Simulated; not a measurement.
Geometry (Å), basis aug-cc-pVTZ:
```xyz
2

C      0.00000     0.00000    -0.63123
N      0.00000     0.00000     0.54106
```

Output of a run of the program:

```
Functional definition: HF
integrals: 0.01 GiB planned
152 factors; integrals over basis functions are off by at most 4.4e-1 eV
212 factors; integrals over basis functions are off by at most 4.0e-1 eV
mean field: 0.10 GiB planned
mean field evaluation 1: about -2487.2626 eV, gradient 5.6e1 eV
mean field evaluation 2: about -2474.7136 eV, gradient 9.6e1 eV
mean field evaluation 4: about -2493.6627 eV, gradient 1.0e0 eV
mean field evaluation 8: about -2493.6869 eV, gradient 7.7e-3 eV
mean field evaluation 16: about -2494.1358 eV, gradient 1.8e-6 eV
mean field evaluation 32: about -2491.5223 eV, gradient 3.0e1 eV
mean field evaluation 64: about -2494.0777 eV, gradient 4.1e0 eV
mean field -2494.13582363 eV, -91.6578009323 hartree, gradient 1.8e-6 eV, S^2 0.000000; 11 other end points of the search recorded, 0 dependent functions left out; unrestricted orbitals would lower it
unrestricted determinant -2496.97806573 eV, -91.7622514030 hartree, S^2 1.2049
2 core orbitals not correlated
reference -2494.13582363 eV, -91.6578009323 hartree; 4, 4 occupied and 86, 86 virtual orbitals, 212 factors
second order -7.48642366 eV of doubles, -0.00000000 eV of singles
Total energy: -2501.62224729 eV, -91.9329219273 hartree
```

Problem. Write an input that produces this run.

Solution. Several could match; the one computed here: 
Input:
```yaml
crystal:
  periodic: [false, false, false]
  atoms:
    - {symbol: C, position_ang: [-0.00000000, -0.00000000, -0.63123354]}
    - {symbol: N, position_ang: [0.00000000, 0.00000000, 0.54105732]}
basis:
  gaussian:
    orbitals: aug-cc-pVTZ
    fitting: {mean_field: def2-universal-jkfit, correlation: aug-cc-pVTZ-RIFIT.json}
total_charge: 1
magnetization: {spin_polarized: false}
correlation: {method: mp2, electrons: outside_noble_gas}
```
A basis named .json is the Basis Set Exchange file of that set.
